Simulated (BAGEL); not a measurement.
# CH2N2 (methanediimine) at HF/3-21G (density fitting with cc-pvqz-jkfit)

Aim: the vertical singlet–triplet gap of CH2N2 (methanediimine) at HF/3-21G (density fitting with cc-pvqz-jkfit), from 2 runs. 

Program for the calculation: BAGEL 1.2.2.

1 further run of the same task is left out (set aside as unsound or not needed).

## 1. The molecule

CH2N2 has 5 atoms, charge 0, and is taken as a singlet. As SMILES, `N=C=N`. Geometry: relaxed at PBE0-D4/def2-TZVP.

Bond lengths: N1–C2 1.217 Å, C2–N3 1.217 Å, N1–H4 1.010 Å, N3–H5 1.010 Å. Angles: N1–C2–N3 171.2°, C2–N1–H4 119.5°, C2–N3–H5 119.5°.

## 2. The energy at HF/3-21G (density fitting with cc-pvqz-jkfit)

Contents of calc.json:

```json
{ "bagel": [

{
  "title": "molecule",
  "basis": "3-21g",
  "df_basis": "cc-pvqz-jkfit",
  "angstrom": true,
  "geometry": [
    { "atom": "N", "xyz": [      -1.223010,      -0.197100,      -0.034990 ] },
    { "atom": "C", "xyz": [      -0.008090,      -0.139620,      -0.075660 ] },
    { "atom": "N", "xyz": [       1.197320,      -0.245880,      -0.204970 ] },
    { "atom": "H", "xyz": [      -1.767940,       0.622550,      -0.262140 ] },
    { "atom": "H", "xyz": [       1.801730,      -0.039940,       0.577760 ] }
  ]
},

{ "title": "hf" },

{ "title": "print", "file": "orbitals.molden", "orbitals": true }

]}
```

Started as:

```console
$ BAGEL_NUM_THREADS=1 BAGEL calc.json > calc.out
```

Output:

```text
* using 1 threads per process

  ===============================================================
  ===============================================================

  *** Geometry ***

  { "atom" : "N", "xyz" : [     -2.311154,     -0.372465,     -0.066122 ] },
  { "atom" : "C", "xyz" : [     -0.015288,     -0.263844,     -0.142977 ] },
  { "atom" : "N", "xyz" : [      2.262607,     -0.464646,     -0.387337 ] },
  { "atom" : "H", "xyz" : [     -3.340922,      1.176449,     -0.495373 ] },
  { "atom" : "H", "xyz" : [      3.404776,     -0.075476,      1.091808 ] },

  Number of auxiliary basis functions:      420

  Since a DF basis is specified, we compute 2- and 3-index integrals:
    o Being stored without compression. Storage requirement is 0.003 GB

  Number of basis functions:       31
  Number of electrons      :       22

    * METHOD: MOLECULE                             0.11

  *** RHF ***

  === Nuclear Repulsion ===
    60.3799603032

      * DIIS with orbital gradients will be used.

  === RHF iteration (3-21g) ===
      0       -146.94647120          0.03812997           0.01
      1       -147.02369830          0.02164042           0.01
      2       -147.05177577          0.00232547           0.01
      3       -147.05283735          0.00090310           0.01
      4       -147.05306985          0.00045697           0.01
      5       -147.05317829          0.00010031           0.01
      6       -147.05318301          0.00002232           0.01
      7       -147.05318318          0.00000476           0.01
      8       -147.05318318          0.00000174           0.01
      9       -147.05318318          0.00000070           0.01
     10       -147.05318318          0.00000013           0.01
     11       -147.05318318          0.00000005           0.01
     12       -147.05318318          0.00000003           0.01
     13       -147.05318318          0.00000001           0.01
     14       -147.05318318          0.00000000           0.01
    * SCF iteration converged.

    * Permanent dipole moment:
           (   -0.055037,    -0.950496,    -0.514811) a.u.

    * METHOD: HF                                   0.17

    * METHOD: PRINT                                0.00

  ===============================================================
```

Wall time 0.4 s (1 thread of Arm Neoverse V1, shared host).

## 3. The triplet

Contents of input.json:

```json
{ "bagel": [

{
  "title": "molecule",
  "basis": "3-21g",
  "df_basis": "cc-pvqz-jkfit",
  "angstrom": "true",
  "geometry": [
    { "atom": "N", "xyz": [      -1.223010,      -0.197100,      -0.034990 ] },
    { "atom": "C", "xyz": [      -0.008090,      -0.139620,      -0.075660 ] },
    { "atom": "N", "xyz": [       1.197320,      -0.245880,      -0.204970 ] },
    { "atom": "H", "xyz": [      -1.767940,       0.622550,      -0.262140 ] },
    { "atom": "H", "xyz": [       1.801730,      -0.039940,       0.577760 ] }
  ]
},

{
  "title": "uhf",
  "nopen": 2
},

{
  "title": "print",
  "file": "orbitals.molden",
  "orbitals": "true"
}

]}
```

Started as:

```console
$ BAGEL_NUM_THREADS=1 BAGEL input.json > input.out
```

Output:

```text
* using 1 threads per process

  ===============================================================
  ===============================================================

  *** Geometry ***

  { "atom" : "N", "xyz" : [     -2.311154,     -0.372465,     -0.066122 ] },
  { "atom" : "C", "xyz" : [     -0.015288,     -0.263844,     -0.142977 ] },
  { "atom" : "N", "xyz" : [      2.262607,     -0.464646,     -0.387337 ] },
  { "atom" : "H", "xyz" : [     -3.340922,      1.176449,     -0.495373 ] },
  { "atom" : "H", "xyz" : [      3.404776,     -0.075476,      1.091808 ] },

  Number of auxiliary basis functions:      420

  Since a DF basis is specified, we compute 2- and 3-index integrals:
    o Being stored without compression. Storage requirement is 0.003 GB

  Number of basis functions:       31
  Number of electrons      :       22

    * METHOD: MOLECULE                             0.11

  *** Open-shell HF ***

  === Nuclear Repulsion ===
    60.3799603032

      * DIIS with orbital gradients will be used.

  === UHF iteration (3-21g) ===
      0       -146.78020200          0.05085032           0.02
      1       -146.84725068          0.02248084           0.02
      2       -146.85859906          0.00985022           0.01
      3       -146.86141847          0.00315100           0.02
      4       -146.86252297          0.00067028           0.02
      5       -146.86263177          0.00027133           0.02
      6       -146.86266452          0.00008356           0.02
      7       -146.86267173          0.00004832           0.02
      8       -146.86267504          0.00002726           0.02
      9       -146.86267573          0.00001384           0.02
     10       -146.86267590          0.00000538           0.02
     11       -146.86267591          0.00000298           0.02
     12       -146.86267592          0.00000245           0.02
     13       -146.86267592          0.00000197           0.01
     14       -146.86267592          0.00000176           0.02
     15       -146.86267592          0.00000157           0.02
     16       -146.86267592          0.00000140           0.02
     17       -146.86267593          0.00000109           0.02
     18       -146.86267593          0.00000064           0.02
     19       -146.86267593          0.00000042           0.02
     20       -146.86267593          0.00000028           0.02
     21       -146.86267593          0.00000017           0.02
     22       -146.86267593          0.00000013           0.02
     23       -146.86267593          0.00000009           0.02
     24       -146.86267593          0.00000008           0.02
     25       -146.86267593          0.00000007           0.02
     26       -146.86267593          0.00000007           0.02
     27       -146.86267593          0.00000007           0.02
     28       -146.86267593          0.00000006           0.02
     29       -146.86267593          0.00000006           0.02
     30       -146.86267593          0.00000004           0.02
     31       -146.86267593          0.00000004           0.02
     32       -146.86267593          0.00000003           0.02
     33       -146.86267593          0.00000003           0.02
     34       -146.86267593          0.00000003           0.02
     35       -146.86267593          0.00000003           0.02
     36       -146.86267593          0.00000003           0.02
     37       -146.86267593          0.00000003           0.01
     38       -146.86267593          0.00000003           0.02
     39       -146.86267593          0.00000003           0.02
     40       -146.86267593          0.00000003           0.02
     41       -146.86267593          0.00000003           0.02
     42       -146.86267593          0.00000003           0.02
     43       -146.86267593          0.00000003           0.02
     44       -146.86267593          0.00000003           0.02
     45       -146.86267593          0.00000003           0.02
     46       -146.86267593          0.00000003           0.02
     47       -146.86267593          0.00000003           0.02
     48       -146.86267593          0.00000002           0.02
     49       -146.86267593          0.00000002           0.02
     50       -146.86267593          0.00000002           0.02
     51       -146.86267593          0.00000002           0.02
     52       -146.86267593          0.00000002           0.02
     53       -146.86267593          0.00000002           0.02
     54       -146.86267593          0.00000002           0.02
     55       -146.86267593          0.00000001           0.02
     56       -146.86267593          0.00000001           0.02
     57       -146.86267593          0.00000001           0.02
    * SCF iteration converged.

    * S^2 (UHF) is 2.0084

    * Permanent dipole moment:
           (   -0.025630,    -0.437120,    -0.237491) a.u.

    * METHOD: UHF                                  1.02

    * METHOD: PRINT                                0.00

  ===============================================================
```

Wall time 1.3 s (1 thread of Arm Neoverse V1, shared host).

## 4. Outcome

Level: HF/3-21G (density fitting with cc-pvqz-jkfit).

| quantity | value |
| --- | --- |
| singlet: total energy | -147.05318 Eh |
| singlet: dipole moment | 2.75 D |
| singlet: HOMO energy | -10.93 eV |
| singlet: LUMO energy | 5.43 eV |
| singlet: HOMO–LUMO gap | 16.36 eV |
| triplet: total energy | -146.86268 Eh |
| triplet: dipole moment | 1.27 D |
| triplet: ⟨S²⟩ | 2.008 |
| vertical energy of the triplet above the singlet | 5.184 eV |

What this shows: At this shape the triplet lies 5.18 eV (120 kcal/mol) above the singlet.
